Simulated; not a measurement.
in.yaml

```yaml
crystal:
  periodic: [false, false, false]
  atoms:
    - {symbol: Al, position_ang: [0.000000, 0.000000, 0.000000]}
    - {symbol: Cl, position_ang: [0.000000, 0.000000, 2.215900]}
basis:
  gaussian: {orbitals: 6-31G, point_charges: [{charge: -1.00, position_ang: [3.756, 0.487, -1.000]}]}
magnetization: {spin_polarized: false, initial_magnetization: 2}
correlation: {active_space: {ras: {orbitals: [4, 2, 10], electrons: 7, max_holes: 2, max_particles: 2}, fixed_orbitals: true}}
scf: {lower_state_search: light}
```

```sh
$ dft run in.yaml --threads 1 --pin off --events-out ev --progress --plain --max-ram 2393MiB
```

What does the program do with this input?

Stopped by an error. The input was made wrong on purpose (electron count of the space is wrong), so the run isn't a sound calculation of what was asked.
```
278 factors; integrals over basis functions are off by at most 1.1e-4 eV
mean field evaluation 1: about -19083.8442 eV, gradient 9.8e0 eV
mean field evaluation 2: about -19083.8465 eV, gradient 9.8e0 eV
mean field evaluation 4: about -19084.9441 eV, gradient 1.5e0 eV
mean field evaluation 8: about -19084.9803 eV, gradient 7.0e-2 eV
mean field evaluation 16: about -19084.9439 eV, gradient 8.6e-1 eV
mean field evaluation 32: about -19084.6580 eV, gradient 4.9e-1 eV
mean field -19084.98040120 eV, -701.3600934797 hartree, gradient 1.7e-6 eV, S^2 2.000000; 4 other end points of the search recorded, 0 dependent functions left out
reference -19084.98040120 eV, -701.3600934797 hartree; 16, 14 occupied and 10, 12 virtual orbitals, 278 factors
Error: 7 electrons in 16 orbitals form no window around the highest filled level of the reference
```

Time and hardware: the calculation behind this (2 atoms in its input) lasted 0.21 s of wall time on one thread of Arm Neoverse V2. The host was shared with other jobs. The program was a development build.
